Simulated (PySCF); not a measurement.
Gas-phase reaction: 2 AlOCl + 4 H ⇌ AlH₂Cl + HOCl + AlOH

Computed with PySCF (xtb for GFN2) and rigid-rotor harmonic-oscillator thermochemistry at 1 bar. S°(298 K) at PBE0/def2-TZVP differs from the NASA 1993 table for AlOCl (+8 J/mol/K), AlOH (+24 J/mol/K); whether the harmonic model or the table's entry is off was not settled. † marks an energy on the PBE0/def2-TZVP geometry and frequencies; other levels use their own. CCSD(T) freezes the core. Open shells (unrestricted): H (multiplicity 2); the rest are closed-shell singlets. GFN2 has no spin-polarisation term. AlH₂Cl: computed as isolated molecules; such fragments, hydroxides, amides, oligomers or adducts are transient or little studied in the gas. CCSD(T) isn't extrapolated to the basis-set limit; its ΔH°(298 K) is -751.5 kJ in def2-SVP and -772.1 kJ in def2-TZVPP. The harmonic model lacks anharmonicity and excited electronic states, which grow with temperature; levels with a mode under 35 cm⁻¹ are left out. Soft modes under 120 cm⁻¹ make the harmonic entropy rough for AlOH. Warning, large T1 diagnostic: AlOCl (CCSD(T)/def2-SVP†).

```json
[
 {"level": "CCSD(T)/def2-SVP†", "ΔE electronic, kJ": "-816", "ΔH°(298 K), kJ": "-751", "ΔS°(298 K), J/K": "-243", "ΔG°(600 K), kJ": "-600"},
 {"level": "GFN2-xTB", "ΔE electronic, kJ": "-849", "ΔH°(298 K), kJ": "-789", "ΔS°(298 K), J/K": "-257", "ΔG°(600 K), kJ": "-629"},
 {"level": "HF/def2-TZVP†", "ΔE electronic, kJ": "-731", "ΔH°(298 K), kJ": "-667", "ΔS°(298 K), J/K": "-243", "ΔG°(600 K), kJ": "-516"},
 {"level": "M06-2X/def2-TZVP†", "ΔE electronic, kJ": "-861", "ΔH°(298 K), kJ": "-797", "ΔS°(298 K), J/K": "-243", "ΔG°(600 K), kJ": "-645"},
 {"level": "r2SCAN/def2-TZVP†", "ΔE electronic, kJ": "-801", "ΔH°(298 K), kJ": "-736", "ΔS°(298 K), J/K": "-243", "ΔG°(600 K), kJ": "-585"},
 {"level": "LDA/def2-TZVP†", "ΔE electronic, kJ": "-906", "ΔH°(298 K), kJ": "-841", "ΔS°(298 K), J/K": "-243", "ΔG°(600 K), kJ": "-690"},
 {"level": "ωB97M-V/def2-TZVP†", "ΔE electronic, kJ": "-864", "ΔH°(298 K), kJ": "-799", "ΔS°(298 K), J/K": "-243", "ΔG°(600 K), kJ": "-648"}
]
```
ΔH° is lowest at LDA/def2-TZVP† and highest at HF/def2-TZVP†. No reference value is set beside these.
